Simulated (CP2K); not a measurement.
**AlH2O (SMILES [OH][AlH]): a chain of runs**

Aim: a geometry optimisation (U-wB97-D4/TZV2P-GTH), then the excited states of AlH2O. 

The calculation is run with CP2K 2026.2.

## 1. The molecule

The species is AlH2O (4 atoms), meant as a doublet with charge 0. As SMILES, `[OH][AlH]`. Geometry: a GFN2-xTB relaxation, a rough one for these elements and not checked as a minimum. The run starts from this shape.

Bond lengths: O1–Al2 1.646 Å, O1–H3 0.950 Å, Al2–H4 1.585 Å. Angles: O1–Al2–H4 120.9°, Al2–O1–H3 175.3°.

## 2. A geometry optimisation at U-wB97-D4/TZV2P-GTH (core potential, ngrids 5) (run 1)

calc.inp reads:

```
&GLOBAL
  PROJECT_NAME calc
  RUN_TYPE GEO_OPT
  PRINT_LEVEL LOW
&END GLOBAL

&FORCE_EVAL
  METHOD QUICKSTEP
  &DFT
    BASIS_SET_FILE_NAME GTH_BASIS_SETS
    POTENTIAL_FILE_NAME POTENTIAL_UZH
    CHARGE 0
    MULTIPLICITY 2
    SPIN_POLARIZED T
    &QS
      METHOD GPW
      EPS_DEFAULT 1.0E-10
    &END QS
    &MGRID
      CUTOFF 400
      REL_CUTOFF 60
      NGRIDS 5
    &END MGRID
    &POISSON
      PERIODIC NONE
      POISSON_SOLVER WAVELET
    &END POISSON
    &SCF
      SCF_GUESS ATOMIC
      EPS_SCF 5.0E-07
      MAX_SCF 30
      &OT ON
        MINIMIZER DIIS
        PRECONDITIONER FULL_ALL
      &END OT
      &OUTER_SCF
        EPS_SCF 5.0E-07
        MAX_SCF 5
      &END OUTER_SCF
    &END SCF
    &XC
      &XC_FUNCTIONAL
        &HYB_GGA_XC_WB97
        &END HYB_GGA_XC_WB97
      &END XC_FUNCTIONAL
      &HF
        FRACTION 1
        &SCREENING
          EPS_SCHWARZ 1.0E-09
          SCREEN_ON_INITIAL_P F
        &END SCREENING
        &INTERACTION_POTENTIAL
          POTENTIAL_TYPE LONGRANGE
          OMEGA 0.4
        &END INTERACTION_POTENTIAL
        &MEMORY
          MAX_MEMORY 1750
        &END MEMORY
      &END HF
      &VDW_POTENTIAL
        POTENTIAL_TYPE PAIR_POTENTIAL
        &PAIR_POTENTIAL
          TYPE DFTD4
          REFERENCE_FUNCTIONAL wB97
        &END PAIR_POTENTIAL
      &END VDW_POTENTIAL
    &END XC
    &PRINT
      &MOMENTS
        PERIODIC F
        REFERENCE COM
        MAX_MOMENT 1
      &END MOMENTS
      &MULLIKEN OFF
      &END MULLIKEN
      &HIRSHFELD OFF
      &END HIRSHFELD
    &END PRINT
  &END DFT
  &SUBSYS
    &CELL
      ABC [angstrom] 9.5 9.5 9.5
      PERIODIC NONE
    &END CELL
    &COORD
      UNIT bohr
      O      0.4312166    -1.3215989     0.8695575
      Al     0.4033053     1.7029267     0.1415972
      H      0.3560622    -3.0892676     1.1748427
      H     -1.1905842     2.7079397    -2.1859974
    &END COORD
    &TOPOLOGY
      &CENTER_COORDINATES
      &END CENTER_COORDINATES
    &END TOPOLOGY
    &KIND O
      BASIS_SET TZV2P-GTH-q6
      POTENTIAL GTH-PBE0-q6
    &END KIND
    &KIND Al
      BASIS_SET TZV2P-GTH-q3
      POTENTIAL GTH-PBE0-q3
    &END KIND
    &KIND H
      BASIS_SET TZV2P-GTH-q1
      POTENTIAL GTH-PBE0-q1
    &END KIND
  &END SUBSYS
&END FORCE_EVAL

&MOTION
  &GEO_OPT
    OPTIMIZER BFGS
    MAX_ITER 60
    MAX_FORCE 4.5E-04
    RMS_FORCE 3.0E-04
  &END GEO_OPT
  &PRINT
    &TRAJECTORY
      &EACH
        GEO_OPT 1
      &END EACH
    &END TRAJECTORY
    &FORCES ON
      &EACH
        GEO_OPT 1
      &END EACH
    &END FORCES
    &RESTART OFF
    &END RESTART
    &RESTART_HISTORY OFF
    &END RESTART_HISTORY
  &END PRINT
&END MOTION
```

Started as:

```console
$ OMP_NUM_THREADS=2 cp2k.psmp -i calc.inp -o calc.out
```

Log:

```text
CP2K| version string:                                       CP2K version 2026.2
[...]
 GLOBAL| Method name                                                        CP2K
[...]
 GLOBAL| Run type                                                        GEO_OPT
[...]
                             - Atoms:                                          4
[...]
                             - Spherical basis functions:                     62
[...]
 Number of electrons:                                                          6
[...]
     1 OT DIIS     0.15E+00    2.5     0.08783954       -17.9526348277 -1.80E+01
[...]
  *** SCF run converged in    26 steps ***
[...]
 ENERGY| Total FORCE_EVAL ( QS ) energy [hartree]            -19.249459435551334
[...]
 OPT| Step number                                                              0
[...]
 OPT| Total energy [hartree]                                      -19.2494594356
[...]
 OPT| Step number                                                             51
[...]
 OPT| Total energy [hartree]                                      -19.2548226361
[...]
 OPT| Step number                                                             52
[...]
 OPT| Total energy [hartree]                                      -19.2548231341
[...]
 ***                    GEOMETRY OPTIMIZATION COMPLETED                      ***
[...]
     7 OT DIIS     0.15E+00    1.2     0.00000020       -19.2548231341 -2.29E-10
  *** SCF run converged in     7 steps ***
[...]
  Overlap energy of the core charge distribution:               0.00000005713530
  Self energy of the core charge distribution:                -49.47866514608486
  Core Hamiltonian energy:                                     14.09505783418855
  Hartree energy:                                              21.12397156178133
  Exchange-correlation energy:                                 -2.93580589654075
  Hartree-Fock Exchange energy:                                -2.05931928755411
  Dispersion energy:                                           -0.00006225703764
  Total energy:                                               -19.25482313411218
[...]
  Ideal and single determinant S**2 :                    0.750000       0.753129
[...]
  Dipole moment [Debye]
    X=  0.1513587E+01 Y= -0.3179344E+00 Z=  0.2334713E+00  Total=      1.5641409
 ENERGY| Total FORCE_EVAL ( QS ) energy [hartree]            -19.254823134112179
[...]
```

Wall time 24 min (2 threads of Arm Neoverse V2, shared host); peak memory 1.2 GiB.

The path in brief:

```
step  energy from the first frame kept (eV)
   0                                 0.0000
   3                                -0.0150
   6                                -0.0043
   9                                -0.0303
  12                                -0.0597
  15                                 0.1936
  18                                 0.0150
  21                                -0.0339
  24                                -0.0815
  27                                -0.1347
  30                                -0.1526
  33                                -0.1220
  36                                -0.1366
  39                                -0.1219
  42                                -0.1362
  45                                -0.1427
  48                                -0.1457
  51                                -0.1459
  52                                -0.1460
```

After the run. Bond lengths: O1–Al2 1.703 Å, O1–H3 0.952 Å, Al2–H4 1.596 Å. Angles: O1–Al2–H4 114.2°, Al2–O1–H3 126.4°.

## 3. The excited states at U-wB97-D4/TZV2P-GTH (core potential, ngrids 5) (run 2)

calc.inp reads:

```
&GLOBAL
 PROJECT calc
 RUN_TYPE ENERGY
 PRINT_LEVEL MEDIUM
&END GLOBAL
&FORCE_EVAL
 METHOD QUICKSTEP
 &DFT
  BASIS_SET_FILE_NAME GTH_BASIS_SETS
  POTENTIAL_FILE_NAME POTENTIAL_UZH
  MULTIPLICITY 2
  LSD T
  &QS
   METHOD GPW
   EPS_DEFAULT 1.0E-10
  &END QS
  &MGRID
   CUTOFF 400
   REL_CUTOFF 60
   NGRIDS 5
  &END MGRID
  &POISSON
   PERIODIC NONE
   POISSON_SOLVER WAVELET
  &END POISSON
  ! SCF settings
  &SCF
   SCF_GUESS ATOMIC
   EPS_SCF 5.0E-07
   MAX_SCF 30
   &OT
    MINIMIZER DIIS
    PRECONDITIONER FULL_ALL
   &END OT
   &OUTER_SCF
    EPS_SCF 5.0E-07
    MAX_SCF 5
   &END OUTER_SCF
  &END SCF
  ! exchange and correlation
  &XC
   &XC_FUNCTIONAL
    &HYB_GGA_XC_WB97
    &END HYB_GGA_XC_WB97
   &END XC_FUNCTIONAL
   &HF
    FRACTION 1
    &SCREENING
     EPS_SCHWARZ 1.0E-09
    &END SCREENING
    &INTERACTION_POTENTIAL
     POTENTIAL_TYPE LONGRANGE
     OMEGA 0.4
    &END INTERACTION_POTENTIAL
    &MEMORY
     MAX_MEMORY 1750
    &END MEMORY
   &END HF
   &VDW_POTENTIAL
    POTENTIAL_TYPE PAIR_POTENTIAL
    &PAIR_POTENTIAL
     TYPE DFTD4
     REFERENCE_FUNCTIONAL wB97
    &END PAIR_POTENTIAL
   &END VDW_POTENTIAL
  &END XC
  ! extra output
  &PRINT
   &MOMENTS
    PERIODIC F
    REFERENCE COM
    MAX_MOMENT 1
   &END MOMENTS
   &MO_CUBES
    NLUMO 3
    NHOMO -1
    WRITE_CUBE F
   &END MO_CUBES
   &HIRSHFELD OFF
   &END HIRSHFELD
  &END PRINT
 &END DFT
 ! atoms, cell and kinds
 &SUBSYS
  &CELL
   ABC 9.4 9.4 9.4
   PERIODIC NONE
  &END CELL
  &COORD
   UNIT bohr
   O      9.1255082     7.7823476    10.7702011
   Al    10.2938484    10.4065838     9.3190011
   H     10.0875905     6.4724291    11.5415873
   H      8.1824366    12.2309764     8.1735247
  &END COORD
  &TOPOLOGY
   &CENTER_COORDINATES
   &END CENTER_COORDINATES
  &END TOPOLOGY
  &KIND O
   BASIS_SET TZV2P-GTH-q6
   POTENTIAL GTH-PBE0-q6
  &END KIND
  &KIND Al
   BASIS_SET TZV2P-GTH-q3
   POTENTIAL GTH-PBE0-q3
  &END KIND
  &KIND H
   BASIS_SET TZV2P-GTH-q1
   POTENTIAL GTH-PBE0-q1
  &END KIND
 &END SUBSYS
 &PROPERTIES
  &TDDFPT
   NSTATES 6
   MAX_ITER 50
   CONVERGENCE [eV] 1.0E-04
   &DIPOLE_MOMENTS
    DIPOLE_FORM LENGTH
   &END DIPOLE_MOMENTS
  &END TDDFPT
 &END PROPERTIES
&END FORCE_EVAL
```

Started as:

```console
$ OMP_NUM_THREADS=2 cp2k.psmp -i calc.inp -o calc.out
```

Log:

```text
CP2K| version string:                                       CP2K version 2026.2
[...]
 GLOBAL| Method name                                                        CP2K
[...]
 GLOBAL| Run type                                                         ENERGY
[...]
 DFT| Spin unrestricted (spin-polarized) Kohn-Sham calculation               UKS
 DFT| Multiplicity                                                             2
[...]
 DFT| Charge                                                                   0
[...]
 FUNCTIONAL| HYB_GGA_XC_WB97:
[...]
 QS| Method:                                                                 GPW
[...]
 QS| Density cutoff [a.u.]:                                                200.0
[...]
 QS| Relative density cutoff [a.u.]:                                        30.0
[...]
                             - Atoms:                                          4
[...]
                             - Spherical basis functions:                     62
[...]
 Number of electrons:                                                          6
[...]
     1 OT DIIS     0.15E+00    2.5     0.08207637       -18.0856984207 -1.81E+01
[...]
    27 OT DIIS     0.15E+00    1.2     0.00000037       -19.2546894697 -9.33E-11
  *** SCF run converged in    27 steps ***
[...]
  Overlap energy of the core charge distribution:               0.00000005713507
  Self energy of the core charge distribution:                -49.47866514608486
  Core Hamiltonian energy:                                     14.09621740297477
  Hartree energy:                                              21.12283691164601
  Exchange-correlation energy:                                 -2.93570756671090
  Hartree-Fock Exchange energy:                                -2.05930887166981
  Dispersion energy:                                           -0.00006225703296
  Total energy:                                               -19.25468946974269
[...]
                     Mulliken Population Analysis
 #  Atom  Element  Kind  Atomic population (alpha,beta) Net charge  Spin moment
       1     O        1         3.394216     3.333643    -0.727859     0.060573
       2     Al       2         1.627936     0.823398     0.548667     0.804538
       3     H        3         0.327084     0.333042     0.339874    -0.005959
       4     H        3         0.650765     0.509917    -0.160682     0.140847
 # Total charge and spin        6.000000     5.000000    -0.000000     1.000000
[...]
  Dipole moment [Debye]
    X=  0.1513998E+01 Y= -0.3194334E+00 Z=  0.2348377E+00  Total=      1.5650486
[...]
 WARNING : did not converge in ot_eigensolver
 number of iterations          299  exceeded maximum
 current gradient / target gradient   5.1477993828869342E-004  /    1.0000000000000001E-005
[...]
 WARNING : did not converge in ot_eigensolver
 number of iterations          299  exceeded maximum
 current gradient / target gradient   1.9835021416899059E-004  /    1.0000000000000001E-005
[...]
 HOMO - LUMO gap [eV] :   11.160535
[...]
 TDDFPT|                               1        62         6        56        62
 TDDFPT|                               2        62         5        57        62
[...]
 *** WARNING in pw/ps_wavelet_methods.F:234 :: Density non-zero on the ***
 *** edges of the unit cell: wrong results in WAVELET solver           ***
[...]
 TDDFPT|      3       5.34992   8.2213E-01 -4.0830E-02  5.9732E-02   8.92766E-02
 TDDFPT|      4       5.45627  -2.4430E-02 -9.5005E-02 -1.9551E-01   6.39582E-03
 TDDFPT|      5       5.52500   3.5438E-01 -2.3899E-01  1.3819E-01   2.73157E-02
 TDDFPT|      6       6.28082  -6.6833E-02  2.2888E-01 -1.3657E-01   1.16188E-02
[...]
 ENERGY| Total FORCE_EVAL ( QS ) energy [hartree]            -19.254689469742686
[...]
```

Wall time 91 s (2 threads of Arm Neoverse V2, shared host); peak memory 1.8 GiB.

The roots found:

```csv
excited state,energy (eV),strength
1,2.757,0.0465
2,4.588,0.0702
3,5.350,0.0893
4,5.456,0.0064
5,5.525,0.0273
6,6.281,0.0116
```

## 4. Results

| quantity | value |
| --- | --- |
| run 1, U-wB97-D4/TZV2P-GTH: total energy at the end | -19.25482 Eh |
| run 1, U-wB97-D4/TZV2P-GTH: dipole moment | 1.56 D |
| run 1, U-wB97-D4/TZV2P-GTH: dispersion energy | -0.16 kJ/mol |
| run 1, U-wB97-D4/TZV2P-GTH: ⟨S²⟩ | 0.753 |
| run 2, U-wB97-D4/TZV2P-GTH: total energy | -19.25469 Eh |
| run 2, U-wB97-D4/TZV2P-GTH: dipole moment | 1.57 D |
| run 2, U-wB97-D4/TZV2P-GTH: HOMO energy (highest over α and β) | -7.92 eV |
| run 2, U-wB97-D4/TZV2P-GTH: LUMO energy (lowest over α and β) | -0.92 eV |
| run 2, U-wB97-D4/TZV2P-GTH: lowest excitation energy | 2.76 eV |

**Reading.** The optimisation (run 1, U-wB97-D4/TZV2P-GTH) took 52 steps and changed the energy by -0.146 eV. The brightest of the 6 transitions from the ground state lies at 5.35 eV (232 nm, f = 0.089); the lowest, at 2.76 eV, has f = 0.047.
